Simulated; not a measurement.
in.yaml

```yaml
crystal:
  periodic: [false, false, false]
  atoms:
    - {symbol: Se, position_ang: [0.000000, 0.000000, 0.000000]}
    - {symbol: Mg, position_ang: [0.000000, 0.000000, 2.369500]}
basis:
  gaussian: {orbitals: def2-SVPD}
total_charge: 1
magnetization: {spin_polarized: false, initial_magnetization: 1}
correlation: {method: sc_nevpt2, electrons: outside_noble_gas, active_space: {window: {electrons: 3, orbitals: 3}, states: [{multiplicity: 2, weights: [1, 1]}], root: 2}}
```

```sh
$ dft run in.yaml --threads 1 --pin off --events-out ev --progress --plain --max-ram 2393MiB
```

**Question.** One thing in this input was set wrong on purpose, beside settings that are merely unusual. What is the gravest fault, and what does the program do?

**Answer.** Root beyond the states. How the run ends: refused.
```
Error: the active space averages no state 2, counted from zero
```

Run time: the calculation behind this (2 atoms in its input) lasted 0.03 s of wall time on one thread of Arm Neoverse V1. The host was shared, and the program was a development build.
